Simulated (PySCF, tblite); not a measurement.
# Complex of aluminium trichloride and cyanide

A gas-phase complex of aluminium trichloride and cyanide; charge -1, singlet. The structure comes from a short search (6 tight-binding starts) and was relaxed by PBE0-D3(BJ)/def2-SVPD; another way of binding may lie lower. Frequencies by PBE0-D3(BJ)/def2-SVPD show no clear imaginary mode.

Parts: 1 = aluminium trichloride ([Cl][Al]([Cl])[Cl]), atoms 1–4; 2 = cyanide ([C-]#N), atoms 5–6, charge -1.

```
atom  part   x (Å)   y (Å)   z (Å)
 Cl1     1  -1.363   0.583   1.433
 Al2     1  -0.036   0.536  -0.275
 Cl3     1   2.021   0.715   0.374
 Cl4     1  -0.314  -1.297  -1.391
  C5     2  -0.685   2.881  -2.085
  N6     2  -0.439   1.974  -1.380
```

Contacts between parts, classed by geometry: Al2···N6 1.858 Å (bond).

The parts are joined by the bond Al2–N6, so these are energies of forming such bonds; deforming the relaxed parts to their shape in the adduct costs 19.7 kcal/mol, which the interaction energies leave out.

Interaction energies are complex less parts, with the parts frozen as they stand in it; counterpoise-corrected, in kcal/mol (PySCF).

Q: Give the interaction energy at each level run.

A: 
```
                 level  interaction  superposition error removed
wB97M-D3(BJ)/def2-SVPD      -102.57                        -6.62
 PBE0-D3(BJ)/def2-SVPD      -103.52                        -6.26
```

Q: What holds them together? Decompose the wB97M-D3(BJ)/def2-SVPD energy: frozen parts, their antisymmetrised product, then relaxation.

A: electrostatic -134.4, Pauli repulsion +96.2, orbital relaxation -68.9, dispersion correction -2.1 kcal/mol, which sum to the value before the counterpoise correction; the Pauli term holds the exchange-correlation of the frozen density too. Of the attraction, 65 % is electrostatic, 34 % is orbital relaxation, 1 % is dispersion correction.

The parts were also relaxed and run alone, at the levels used for the complex: shieldings by PBE0/aug-pcSseg-2; core levels by delta-SCF with SCAN, aug-pcX-2 on the ionised atom and aug-pcseg-1 elsewhere, spin-free X2C (2p3/2 is the spin-free 2p value less a third of a first-order spin-orbit splitting).

Q: How do these values change when the complex forms?

A: 
```
                 property   alone  in the complex  change
   shielding of Al2 (ppm)   411.1           475.4   +64.3
    shielding of N6 (ppm)   -45.0            17.9   +62.9
Cl1 2p3/2 core level (eV)  206.48          201.45   -5.02
Al2 2p3/2 core level (eV)   82.93           77.59   -5.34
    N6 1s core level (eV)  397.52          401.35   +3.83
```

The core-hole state of N6 is spin-contaminated (⟨S²⟩ 0.80 against 0.75 for a pure doublet), so that value and differences from it are less sure.

Q: What are the binding energy from relaxed parts (wB97M-D3(BJ)/def2-SVPD), and ΔH and ΔG of association at 298.15 K and 1 atm?

A: -82.88 kcal/mol, -81.40 with zero-point energy; ΔH -81.7 and ΔG -71.9 kcal/mol, from harmonic vibrations by PBE0-D3(BJ)/def2-SVPD with low modes damped.
